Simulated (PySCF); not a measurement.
Species: borole, C4H5B.
Bonds: B1–C2, C2–C3 (double), C3–C4, C4–C5 (double), B1–C5. Hydrogens: H6 on B1; H7 on C2; H8 on C3; H9 on C4; H10 on C5.

Computed by this run: PBE0-D3(BJ)/def2-TZVP geometry optimisation, gas phase (PySCF); density fitting, grid level 2; the optimiser is geomeTRIC in internal coordinates, started from a GFN2-xTB structure with every atom displaced at random (about 0.01 Å).

Step 0: E = -4899.3816 eV
```
atom  x, y, z in Å  |  force x, y, z in eV/Å
B1     -0.0936    1.2461    0.0597   -0.746   0.073  -0.216
C2     -1.2602    0.2144   -0.2191    0.261   0.105   0.082
C3     -0.7017   -0.9894   -0.2854    1.484   0.659   0.245
C4      0.8221   -0.8936   -0.0756   -2.048  -0.132  -0.206
C5      1.1720    0.3614    0.1142    1.492   0.751   0.353
H6     -0.2071    2.4317    0.1736    0.108  -0.065   0.048
H7     -2.3053    0.3663   -0.3402   -0.726   0.187  -0.071
H8     -1.1543   -1.9289   -0.4520   -0.667  -0.910  -0.204
H9      1.4134   -1.7694   -0.0725    0.795  -0.767  -0.012
H10     2.1999    0.6422    0.3044    0.047   0.099  -0.019
```

Step 1: E = -4899.4781 eV
```
atom  x, y, z in Å  |  force x, y, z in eV/Å
B1     -0.1125    1.2439    0.0463    0.142   0.000   0.067
C2     -1.2718    0.2149   -0.2307   -0.071   0.020  -0.025
C3     -0.6875   -0.9862   -0.2811   -0.047  -0.160  -0.026
C4      0.8038   -0.8931   -0.0676    0.119  -0.169   0.023
C5      1.2037    0.3687    0.1165   -0.235   0.027  -0.048
H6     -0.1980    2.4243    0.2035   -0.034   0.014  -0.023
H7     -2.3369    0.3726   -0.3559    0.074  -0.018   0.003
H8     -1.1846   -1.9427   -0.4521    0.087   0.155   0.037
H9      1.4397   -1.7796   -0.0612   -0.107   0.122  -0.023
H10     2.2294    0.6578    0.2895    0.073   0.008   0.014
```

**Question.** Estimate the geometry and energy of step 2. (The exact step hangs on the optimiser's Hessian estimate; all steps are aligned on step 1, rigid shifts and turns removed.)

**Answer.** E = -4899.4783 eV, largest force 0.167 eV/Å
```
atom  x, y, z in Å  |  force x, y, z in eV/Å
B1     -0.1126    1.2506    0.0519    0.053  -0.134  -0.020
C2     -1.2662    0.2154   -0.2306   -0.095   0.012  -0.007
C3     -0.6848   -0.9875   -0.2784   -0.038  -0.048  -0.020
C4      0.8054   -0.8999   -0.0668   -0.062   0.086   0.013
C5      1.1935    0.3659    0.1159    0.157   0.044   0.035
H6     -0.2011    2.4320    0.2032   -0.011  -0.017  -0.006
H7     -2.3291    0.3707   -0.3604   -0.007  -0.008   0.003
H8     -1.1819   -1.9388   -0.4481   -0.005   0.022   0.005
H9      1.4400   -1.7821   -0.0663   -0.014   0.037  -0.010
H10     2.2220    0.6544    0.2867    0.021   0.006   0.007
```

The energy changes by -0.0002 eV. The first-order estimate −F·Δx gives -0.0047 eV and the mean of the old and new forces, exact on a quadratic surface, -0.0002 eV. The step makes an angle of 66° with the force vector and moves no atom by more than 0.011 Å.

What follows is the cost of the whole optimisation. On one thread of an Intel Xeon Platinum 8488C, on a shared host, this took 47 s wall and 0.83 GiB of memory at its peak.
